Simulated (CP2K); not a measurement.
# C2HF2N (SMILES N#CC(F)F): GFN2-xTB

What is the energy difference between two shapes of C2HF2N at GFN2-xTB? 

The results are computed with CP2K 2026.2.

### Step 1. The structure to begin with

C2HF2N has 6 atoms, charge 0, and is taken as a singlet. SMILES: `N#CC(F)F`. The shape is that of a GFN2-xTB optimisation.

Bond lengths: N1–C2 1.139 Å, C2–C3 1.466 Å, C3–F4 1.350 Å, C3–F5 1.350 Å, C3–H6 1.105 Å. Angles: N1–C2–C3 179.3°, C2–C3–F4 110.7°, C2–C3–F5 110.8°, F4–C3–F5 107.4°, C2–C3–H6 110.8°, F4–C3–H6 108.5°, F5–C3–H6 108.5°.

### Step 2. The energy at GFN2-xTB

The input, mol.inp:

```
&GLOBAL
 PROJECT_NAME mol
 RUN_TYPE ENERGY
 PRINT_LEVEL MEDIUM
&END GLOBAL

&FORCE_EVAL
 METHOD QS
 &DFT
  &QS
   METHOD XTB
   EPS_DEFAULT 1.0E-10
   &XTB
    GFN_TYPE TBLITE
    &TBLITE
     METHOD GFN2
    &END TBLITE
    CHECK_ATOMIC_CHARGES F
   &END XTB
  &END QS
  &POISSON
   PERIODIC NONE
   POISSON_SOLVER ANALYTIC
  &END POISSON
  &SCF
   SCF_GUESS ATOMIC
   EPS_SCF 1.0E-07
   MAX_SCF 150
   ADDED_MOS 8
   &DIAGONALIZATION
    ALGORITHM STANDARD
   &END DIAGONALIZATION
   &MIXING
    METHOD DIRECT_P_MIXING
    ALPHA 0.4
   &END MIXING
   &SMEAR ON
    METHOD FERMI_DIRAC
    ELECTRONIC_TEMPERATURE [K] 300
   &END SMEAR
  &END SCF
  &PRINT
   &MOMENTS
    PERIODIC F
    REFERENCE COM
    MAX_MOMENT 1
   &END MOMENTS
   &MO ON
    ENERGIES T
    OCCUPATION_NUMBERS T
    NDIGITS 6
    &EACH
     QS_SCF 0
    &END EACH
    ADD_LAST NUMERIC
   &END MO
   &HIRSHFELD OFF
   &END HIRSHFELD
  &END PRINT
 &END DFT
 &SUBSYS
  &CELL
   ABC 12.6 12.8 11.8
   PERIODIC NONE
  &END CELL
  &COORD
   UNIT bohr
   N      2.1300804    -3.2706246     1.1473661
   C      1.0036335    -1.5302624     0.5651037
   C     -0.4463722     0.7195132    -0.1523308
   F     -2.6956187     0.0603767    -1.1614068
   F      0.8063083     2.0838766    -1.9069415
   H     -0.7980313     1.9371205     1.5082093
  &END COORD
  &TOPOLOGY
   &CENTER_COORDINATES
   &END CENTER_COORDINATES
  &END TOPOLOGY
 &END SUBSYS
&END FORCE_EVAL
```

Command:

```console
OMP_NUM_THREADS=1 cp2k.psmp -i mol.inp -o mol.out
```

The log of the run:

```text
CP2K| version string:                                       CP2K version 2026.2
[...]
 GLOBAL| Method name                                                        CP2K
[...]
 GLOBAL| Run type                                                         ENERGY
[...]
                             - Atoms:                                          6
[...]
                             - Spherical basis functions:                     21
[...]
 Number of electrons:                                                         28
[...]
  *** SCF run converged in    15 steps ***
[...]
  Fermi energy:                                                -0.31333807629393
[...]
 TB_DIPOLE| Moment [Debye]          0.01247401       0.56501563       1.58124409
 TB_DIPOLE| Derivative [a.u.]       0.00000000       0.00000000       0.00000000
[...]
 ENERGY| Total FORCE_EVAL ( QS ) energy [hartree]            -17.113594476100126
[...]
```

Run time: 0.95 s. Hardware: 1 thread of AMD EPYC 7B13 (Zen 3), shared host; peak memory 0.19 GiB.

### Step 3. The distorted shape at the same level

The input, molecule.inp:

```
&FORCE_EVAL
   METHOD Quickstep
   &DFT
      &QS
         METHOD XTB
         EPS_DEFAULT 1.0E-10
         &XTB
            GFN_TYPE TBLITE
            &TBLITE
               METHOD GFN2
            &END
            CHECK_ATOMIC_CHARGES F
         &END
      &END
      ! no periodic images
      &POISSON
         PERIODIC NONE
         POISSON_SOLVER ANALYTIC
      &END
      &SCF
         SCF_GUESS ATOMIC
         EPS_SCF 1.0E-07
         MAX_SCF 150
         ADDED_MOS 8
         &DIAGONALIZATION
            ALGORITHM STANDARD
         &END
         &MIXING
            METHOD DIRECT_P_MIXING
            ALPHA 0.4
         &END
         &SMEAR ON
            METHOD FERMI_DIRAC
            ELECTRONIC_TEMPERATURE [K] 300
         &END
      &END
      &PRINT
         &MOMENTS
            PERIODIC F
            REFERENCE COM
            MAX_MOMENT 1
         &END
         &MO ON
            ENERGIES T
            OCCUPATION_NUMBERS T
            NDIGITS 6
            &EACH
               QS_SCF 0
            &END
            ADD_LAST NUMERIC
         &END
         &HIRSHFELD OFF
         &END
      &END
   &END
   ! atoms, cell and kinds
   &SUBSYS
      &CELL
         ABC 12.5 12.8 11.8
         PERIODIC NONE
      &END
      &COORD
         UNIT bohr
         N      2.1054573    -3.2328924     1.1375925
         C      1.0580595    -1.5304174     0.6375464
         C     -0.4921017     0.6985259    -0.2428090
         F     -2.7047159     0.1241323    -1.0461637
         F      0.9482362     2.0921120    -1.9054883
         H     -0.9093287     1.8585853     1.4737653
      &END
      &TOPOLOGY
         &CENTER_COORDINATES
         &END
      &END
   &END
&END

&GLOBAL
   PROJECT molecule
   RUN_TYPE ENERGY
   PRINT_LEVEL MEDIUM
&END
```

Command:

```console
OMP_NUM_THREADS=1 cp2k.psmp molecule.inp > molecule.out
```

The log of the run:

```text
CP2K| version string:                                       CP2K version 2026.2
[...]
 GLOBAL| Method name                                                        CP2K
[...]
 GLOBAL| Run type                                                         ENERGY
[...]
                             - Atoms:                                          6
[...]
                             - Spherical basis functions:                     21
[...]
 Number of electrons:                                                         28
[...]
  *** SCF run converged in    15 steps ***
[...]
  Fermi energy:                                                -0.28617288107628
[...]
 TB_DIPOLE| Moment [Debye]         -0.26518762       0.35279115       1.43631995
 TB_DIPOLE| Derivative [a.u.]       0.00000000       0.00000000       0.00000000
[...]
 ENERGY| Total FORCE_EVAL ( QS ) energy [hartree]            -17.098607987843682
[...]
```

It took 0.95 s on 1 thread of AMD EPYC 7B13 (Zen 3), shared host; peak memory 0.19 GiB.

### Step 4. What came out

At GFN2-xTB:

```
                                                  quantity         value
                                 first shape: total energy  -17.11359 Eh
    first shape: dipole moment (from atomic charges alone)        1.68 D
                                  first shape: HOMO energy     -13.04 eV
                                  first shape: LUMO energy      -7.63 eV
                                first shape: HOMO–LUMO gap       5.41 eV
                             distorted shape: total energy  -17.09861 Eh
distorted shape: dipole moment (from atomic charges alone)        1.50 D
                              distorted shape: HOMO energy     -12.84 eV
                              distorted shape: LUMO energy      -6.89 eV
                            distorted shape: HOMO–LUMO gap       5.95 eV
                    energy change with the atoms displaced      0.408 eV
```

In words: With the atoms displaced the energy rises by 0.41 eV (9.4 kcal/mol). The dipole (first shape) comes from point charges on the atoms alone, without atomic dipoles, so it is partial. The dipole (distorted shape) comes from point charges on the atoms alone, without atomic dipoles, so it is partial.
